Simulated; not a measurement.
Reaction: CH4 (methane, SMILES C) → CH4+ (parent SMILES C, doublet) + e-
Each species at its own B3LYP-D3(BJ)/def2-TZVP minimum.

CH4+ is held here in its D2d structure (flattened, four equal C-H bonds). Its true ground structure is the Jahn-Teller distorted C2v one, so the energies below belong to the D2d cation and not to the true adiabatic threshold.

Wanted: electronic ionisation energy from relaxed CH4 to D2d CH4+, in eV. Open shells are spin-unrestricted; no spin-orbit coupling. CBS(X,Y): correlation extrapolated as X^-3, Hartree-Fock from the larger set (Q,5: extrapolated as (X+1)exp(-9√X)). A bracket is a step between two methods taken in the basis named. The functionals are non-relativistic, so their misses hold any scalar relativity. Double hybrids freeze cores in their MP2 part. '+ core + X2C': CCSD(T) terms for core correlation (cc-pwCVTZ) and scalar relativity (cc-pVTZ-DK). The spin of CH4+ (parent SMILES C, doublet) was assumed, and the state is the lowest solution found for it.

CCSD(T)/CBS(cc-pVQZ,cc-pV5Z) + [CCSDT(Q) - CCSD(T)]/cc-pVQZ + [CCSDTQ - CCSDT(Q)]/cc-pVDZ + core + X2C gives 12.93 eV.

Q: What does PBE/def2-TZVPD give here, and how do the other levels compare?

A: PBE gives 12.45 eV, 0.48 eV below it. Differences of the others: B3LYP/def2-TZVPD -0.23; B2PLYP/def2-TZVPD -0.22; CCSD(T)/CBS(cc-pVQZ,cc-pV5Z) + core + X2C 0.00 eV.
